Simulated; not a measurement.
# Two attempts at C3H8O (methoxyethane)

Aim: a single-point energy of C3H8O (methoxyethane) at UCCSD/def2-mTZVP.

Program for the calculation: unnamed code.

## Step 1: The system as given

C3H8O: 12 atoms, total charge 0, spin state singlet. SMILES: `CCOC`. The shape is that of a PBE0-D4/def2-TZVP optimisation.

Bond lengths: C1–C2 1.507 Å, C2–O3 1.405 Å, O3–C4 1.399 Å, C1–H5 1.092 Å, C1–H6 1.092 Å, C1–H7 1.092 Å, C2–H8 1.102 Å, C2–H9 1.102 Å, C4–H10 1.090 Å, C4–H11 1.100 Å, C4–H12 1.100 Å. Some angles: C1–C2–O3 108.9°, C2–O3–C4 112.4°, C1–C2–H8 110.6°, C1–C2–H9 110.6°, O3–C2–H8 109.9°, O3–C2–H9 109.9°, C2–C1–H5 110.6°, C2–C1–H6 110.6°, C2–C1–H7 110.4°, O3–C4–H10 107.7°.

## Step 2: Try one

The input, input.yaml:

```yaml
crystal:
  periodic: [false, false, false]
  atoms:
    - {symbol: C, position_ang: [-1.552400, 0.504300, 0.733800]}
    - {symbol: C, position_ang: [-0.424200, -0.307900, 0.152000]}
    - {symbol: O, position_ang: [0.626400, 0.556900, -0.197600]}
    - {symbol: C, position_ang: [1.717300, -0.124000, -0.747300]}
    - {symbol: H, position_ang: [-1.913800, 1.234400, 0.007100]}
    - {symbol: H, position_ang: [-1.218500, 1.042600, 1.623000]}
    - {symbol: H, position_ang: [-2.383900, -0.145800, 1.014400]}
    - {symbol: H, position_ang: [-0.764400, -0.862800, -0.737000]}
    - {symbol: H, position_ang: [-0.068400, -1.054400, 0.880100]}
    - {symbol: H, position_ang: [2.482200, 0.614500, -0.988900]}
    - {symbol: H, position_ang: [2.138100, -0.852700, -0.039400]}
    - {symbol: H, position_ang: [1.438600, -0.660100, -1.666100]}
basis:
  gaussian:
    orbitals: "6-31G(d)"
magnetization:
  spin_polarized: true
  initial_magnetization: 0
hamiltonian:
  pseudopotentials: {relativity: none}
correlation:
  method: ccsd
  frozen_orbitals: {C: 1, H: 0, O: 1}
  diis_vectors: 12
accuracy: high
scf:
  lower_state_search: light
```

The run is started by

```bash
$ dft run input.yaml --threads 1 --pin off --max-ram 2610MiB --events-out events.jsonl --progress --plain --runs-dir runs
```

The program printed:

```text
Error: pseudopotentials/gaussian/6-31g(d).bse can't be read: No such file or directory (os error 2)
```

Run time: 0.02 s. Hardware: 1 thread of Arm Neoverse V1, shared host.

## Step 3: What went wrong

The input was rejected.

The telling line is `Error: pseudopotentials/gaussian/6-31g(d).bse can't be read: No such file or directory`. To mend it: basis set def2-mTZVP in place of 6-31G(d).

## Step 4: The mended input

input.yaml: that of step 2 with these lines changed.

```diff
@@ -17,3 +17,3 @@
   gaussian:
-    orbitals: "6-31G(d)"
+    orbitals: def2-mTZVP
 magnetization:
@@ -30 +30,2 @@
   lower_state_search: light
+output: {orbitals: {seedname: orbitals}}
```

The run is started by

```bash
$ dft run input.yaml --threads 1 --pin off --max-ram 2610MiB --events-out events.jsonl --progress --plain --runs-dir runs
```

The program printed:

```text
Warning: RAYON_NUM_THREADS=1 ignored (pool sized by the plan → 1); use --threads N
Functional definition: HF
  name "HF"
  exchange = exact_x
  correlation = 0
2278 factors; integrals over basis functions are off by at most 4.8e-9 eV
mean field evaluation 1: about -5253.2276 eV, gradient 2.4e1 eV
mean field evaluation 2: about -5253.3481 eV, gradient 2.4e1 eV
mean field evaluation 4: about -5256.1820 eV, gradient 3.2e0 eV
mean field evaluation 8: about -5256.2312 eV, gradient 1.3e-1 eV
mean field evaluation 16: about -5256.2314 eV, gradient 6.0e-9 eV
mean field -5256.23138117 eV, -193.1629404565 hartree, gradient 6.0e-9 eV, S^2 0.000000; 0 other end points of the search recorded, 0 dependent functions left out
4 core orbitals not correlated: weight in the atoms' cores, before any rotation towards them, 1.000 or more for the frozen orbitals, at most 0.000 for the correlated occupied ones
reference -5256.23138117 eV, -193.1629404565 hartree; 13, 13 occupied and 88, 88 virtual orbitals, 2278 factors
second order -16.59300434 eV of doubles, -0.00000000 eV of singles
cycle   1  -17.15931656 eV  change   -5.7e-1 eV  update   9.3e-2
cycle   2  -17.66240386 eV  change   -5.0e-1 eV  update   2.7e-2
cycle   3  -17.76887995 eV  change   -1.1e-1 eV  update   1.2e-2
cycle   4  -17.77020707 eV  change   -1.3e-3 eV  update   2.5e-3
cycle   5  -17.77060426 eV  change   -4.0e-4 eV  update   9.9e-4
cycle   6  -17.77072787 eV  change   -1.2e-4 eV  update   2.6e-4
cycle   7  -17.77064595 eV  change    8.2e-5 eV  update   8.9e-5
cycle   8  -17.77064803 eV  change   -2.1e-6 eV  update   2.8e-5
cycle   9  -17.77064671 eV  change    1.3e-6 eV  update   9.2e-6
cycle  10  -17.77064233 eV  change    4.4e-6 eV  update   3.1e-6
cycle  11  -17.77064162 eV  change    7.1e-7 eV  update   1.1e-6
cycle  12  -17.77064197 eV  change   -3.5e-7 eV  update   3.5e-7
cycle  13  -17.77064205 eV  change   -8.3e-8 eV  update   1.2e-7
cycle  14  -17.77064206 eV  change   -5.0e-9 eV  update   4.3e-8
cycle  15  -17.77064206 eV  change   -5.6e-9 eV  update   2.5e-8
cycle  16  -17.77064185 eV  change    2.1e-7 eV  update   9.3e-8
cycle  17  -17.77064188 eV  change   -2.9e-8 eV  update   1.9e-8
cycle  18  -17.77064187 eV  change    8.0e-9 eV  update   4.6e-9
cycle  19  -17.77064187 eV  change  -5.9e-10 eV  update   1.6e-9
Total energy: -5274.00202304 eV, -193.8159994998 hartree
```

Run time: 94 s. Hardware: 1 thread of Arm Neoverse V1, shared host; peak memory 2 GiB.

## Step 5: Outcome

At UCCSD/def2-mTZVP:

| quantity | value |
| --- | --- |
| total energy | -193.81600 Eh |
| HOMO energy (Hartree–Fock orbitals) | -11.40 eV |
| LUMO energy (Hartree–Fock orbitals) | 3.96 eV |
| HOMO–LUMO gap (Hartree–Fock orbitals) | 15.36 eV |
| correlation energy (4 core orbitals frozen) | -653.1 mEh |
| T1 diagnostic | 0.011 |
